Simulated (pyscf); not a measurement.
**Concerted two-bond exchange: `[GaH2][AsH2]` → `[GaH2][AsH2]`**

Gas phase, singlet surface, charge 0. Bonds broken: As1–H3, Ga2–H5. Bonds formed: As1–H5, Ga2–H3. Single points on ωB97X-D3(BJ)/def2-SVP structures (PySCF, gas phase). MP2 and CC: frozen core, UHF for open shells. ΔMP2 is the change of the MP2 total energy from the triple- to the quadruple-zeta basis.

Transition state (Å):

```xyz
6

As    -1.0142     1.2064    -0.3614
Ga     0.9603     0.0701     0.3828
H      1.3258     1.5080    -0.2809
H     -1.8113    -0.0038    -0.8525
H      0.4080    -0.8378    -0.8181
H      1.7773    -0.4910     1.5641
```

One imaginary mode, 830i cm⁻¹; descent along it reached the two sides named.

| bond | change | reactant side (Å) | saddle | product side |
|---|---|---|---|---|
| As1–H3 | breaks | 1.518 | 2.361 | 3.4 |
| Ga2–H5 | breaks | 1.568 | 1.604 | 2.9 |
| As1–H5 | forms | 3.4 | 2.532 | 1.519 |
| Ga2–H3 | forms | 2.9 | 1.625 | 1.569 |

Electronic energies relative to the reactant's lowest minimum found (kJ/mol):

```json
[
 {"level": "ωB97X-D3(BJ)/def2-TZVP", "barrier": "257.0", "reaction energy": "0.0", "reverse barrier": "257.0"},
 {"level": "PBE/def2-TZVP", "barrier": "226.3", "reaction energy": "0.0", "reverse barrier": "226.3"},
 {"level": "r²SCAN/def2-TZVP", "barrier": "241.9", "reaction energy": "0.0", "reverse barrier": "241.9"},
 {"level": "B3LYP-D3(BJ)/def2-TZVP", "barrier": "240.5", "reaction energy": "0.0", "reverse barrier": "240.5"},
 {"level": "PBE0-D3(BJ)/def2-TZVP", "barrier": "247.2", "reaction energy": "0.0", "reverse barrier": "247.2"},
 {"level": "M06-2X/def2-TZVP", "barrier": "248.1", "reaction energy": "0.0", "reverse barrier": "248.1"},
 {"level": "ωB97M-D3(BJ)/def2-TZVP", "barrier": "248.8", "reaction energy": "0.0", "reverse barrier": "248.8"},
 {"level": "HF/def2-TZVP", "barrier": "283.5", "reaction energy": "0.0", "reverse barrier": "283.5"},
 {"level": "MP2/def2-QZVPP", "barrier": "270.7", "reaction energy": "0.0", "reverse barrier": "270.7"},
 {"level": "CCSD/def2-TZVPP", "barrier": "259.6", "reaction energy": "0.0", "reverse barrier": "259.6"},
 {"level": "CCSD(T)/def2-TZVPP", "barrier": "252.8", "reaction energy": "0.0", "reverse barrier": "252.8"},
 {"level": "CCSD(T)/def2-TZVPP + ΔMP2(QZVPP)", "barrier": "250.2", "reaction energy": "0.0", "reverse barrier": "250.2"}
]
```

With CCSD(T)/def2-TZVPP + ΔMP2(QZVPP) energies and thermal terms (ideal gas, 1 atm, RRHO with modes under 100 cm⁻¹ raised to 100, one conformer, R ln 2 for chiral ones without a mode under 150 cm⁻¹), in kJ/mol:

```tsv
T (K)	ΔH‡	ΔG‡	ΔH	ΔG
298	243.3	243.9	0.0	0.0
600	241.3	245.3	0.0	0.0
900	239.4	247.8	0.0	0.0
1200	237.5	250.8	0.0	0.0
```

The same reactants have a lower exit, to HGa=AsH + H₂ (barrier +222.6 kJ/mol at ωB97M-D3(BJ)/def2-TZVP, against +248.8 kJ/mol here). One saddle was located; it need not be the lowest between these sides. A restricted solution here is unstable towards spin polarisation, so biradical character is likely and single-reference numbers are less safe. The CCSD(T) − MP2 part came from the unnamed code, without density fitting, on the same reference. The frozen core leaves the outer d or s,p core shells of the metals and heavy elements correlated in the MP2 and CC values, and def2-TZVPP describes them poorly, which can shift differences by a few kcal/mol. Elements up to Kr have no core potential and no relativistic terms here.
